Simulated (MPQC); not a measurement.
**C2H2Cl (SMILES C=[C]Cl): ROHF/3-21++G (Cartesian functions)**

Aim: the vertical electron affinity of C2H2Cl at ROHF/3-21++G (Cartesian functions), from 2 runs. 

Program for the calculation: MPQC 2.3.1.

## (1) The system as given

C2H2Cl: 5 atoms, total charge 0, spin state doublet. As SMILES, `C=[C]Cl`. Geometry: relaxed at GFN2-xTB.

Bond lengths: C1–C2 1.299 Å, C2–Cl3 1.654 Å, C1–H4 1.089 Å, C1–H5 1.077 Å. Angles: C1–C2–Cl3 137.0°, C2–C1–H4 124.3°, C2–C1–H5 120.3°, H4–C1–H5 115.4°.

## (2) Energy and gradient at ROHF/3-21++G (Cartesian functions)

File run.in:

```
molecule<Molecule>: (
  symmetry = c1
  unit = angstrom
  { atoms geometry } = {
    C  [ 0.543300    -0.125680     0.133840 ]
    C  [ -0.747860    -0.264860     0.102550 ]
    Cl [ -2.035240     0.544120    -0.547680 ]
    H  [ 1.085600     0.686600    -0.348510 ]
    H  [ 1.154190    -0.840180     0.659800 ]
  }
)
basis<GaussianBasisSet>: (
  name = "3-21++G"
  molecule = $:molecule
  puream = no
)
mpqc: (
  checkpoint = no
  savestate = no
  restart = no
  do_energy = yes
  do_gradient = yes
  optimize = no
  mole<HSOSHF>: (
    molecule = $:molecule
    basis = $:basis
    total_charge = 0
    multiplicity = 2
    memory = 1000000000
    print_evals = yes
    print_npa = yes
    maxiter = 80
    guess_wavefunction<HSOSHF>: (
      molecule = $:molecule
      total_charge = 0
      multiplicity = 2
      memory = 1000000000
      value_accuracy = 1e-3
      basis<GaussianBasisSet>: (
        name = "MINI (Huzinaga)"
        molecule = $:molecule
      )
    )
  )
)
```

On the command line:

```
$ mpqc run.in > run.out
```

The program printed:

```text
MPQC: Massively Parallel Quantum Chemistry
[...]
      HSOSSCF::init: total charge = 0
[...]
      iter     1 energy = -533.2085473719 delta = 4.80775e-01
[...]
  LUMO is    17   A =   0.047647
  total scf energy = -533.6710870000
[...]
Value of the MolecularEnergy: -533.6710870000
  Gradient of the MolecularEnergy:
      1   -0.0126592115
      2   -0.0047027355
      3    0.0020922319
      4   -0.0495175316
      5    0.0323726244
      6   -0.0260010660
      7    0.0496534514
      8   -0.0325371746
      9    0.0260201920
     10    0.0088585399
     11    0.0050541281
     12   -0.0025740792
[...]
      symmetry = c1
[...]
      nbasis = 49
[...]
```

Run time: 3.3 s. Hardware: 1 thread of Intel Xeon at 2.50GHz (Skylake/Cascade Lake), shared host; peak memory 0.19 GiB.

## (3) The singlet anion, same level

File mol.in:

```
molecule<Molecule>: (
  symmetry = c1
  unit = angstrom
  { atoms geometry } = {
    C  [ 0.543300 -0.125680 0.133840 ]
    C  [ -0.747860 -0.264860 0.102550 ]
    Cl [ -2.035240 0.544120 -0.547680 ]
    H  [ 1.085600 0.686600 -0.348510 ]
    H  [ 1.154190 -0.840180 0.659800 ]
  }
)
basis<GaussianBasisSet>: (
  name = "3-21++G"
  molecule = $:molecule
  puream = no
)
mpqc: (
  checkpoint = no
  savestate = no
  restart = no
  do_energy = yes
  do_gradient = yes
  optimize = no
  mole<CLHF>: (
    molecule = $:molecule
    basis = $:basis
    total_charge = -1
    memory = 1000000000
    print_evals = yes
    print_npa = yes
    maxiter = 80
    guess_wavefunction<CLHF>: (
      molecule = $:molecule
      total_charge = -1
      memory = 1000000000
      value_accuracy = 1e-3
      basis<GaussianBasisSet>: (
        name = "MINI (Huzinaga)"
        molecule = $:molecule
      )
    )
  )
)
```

On the command line:

```
$ mpqc mol.in > mol.out
```

The program printed:

```text
MPQC: Massively Parallel Quantum Chemistry
[...]
      CLSCF::init: total charge = -1
[...]
      nbasis = 21
[...]
      iter     1 energy = -533.1781045411 delta = 5.01639e-01
[...]
  LUMO is    17   A =   0.176012
  total scf energy = -533.6543554373
[...]
Value of the MolecularEnergy: -533.6543554373
  Gradient of the MolecularEnergy:
      1   -0.0246257982
      2   -0.0345863058
      3    0.0204765637
      4   -0.0332184413
      5    0.1165317880
      6   -0.0795336612
      7    0.0653131489
      8   -0.0754018750
      9    0.0555466001
     10   -0.0087224276
     11   -0.0061416388
     12    0.0030955690
[...]
      symmetry = c1
[...]
```

Wall time 2.4 s (1 thread of Intel Xeon at 2.50GHz (Skylake/Cascade Lake), shared host); peak memory 0.19 GiB.

## (4) What came out

Level: ROHF/3-21++G (Cartesian functions).

```
                                                            quantity          value
                                        doublet C2H2Cl: total energy  -533.67109 Eh
                            doublet C2H2Cl: largest force on an atom     3.333 eV/Å
                                         singlet anion: total energy  -533.65436 Eh
                                          singlet anion: HOMO energy       -1.37 eV
                                          singlet anion: LUMO energy        4.79 eV
singlet anion: HOMO–LUMO gap (to an unbound level, set by the basis)        6.16 eV
                             singlet anion: largest force on an atom     7.453 eV/Å
                   vertical electron affinity (to the singlet anion)      -0.455 eV
```

**Reading.** The anion lies 0.46 eV (10.5 kcal/mol) above the neutral: the electron isn't bound at this level, and such a value depends on the basis. Hartree–Fock misses the correlation that binds many anions. The largest force (doublet C2H2Cl) is 3.33 eV/Å: the shape isn't a stationary point for this species at this level.
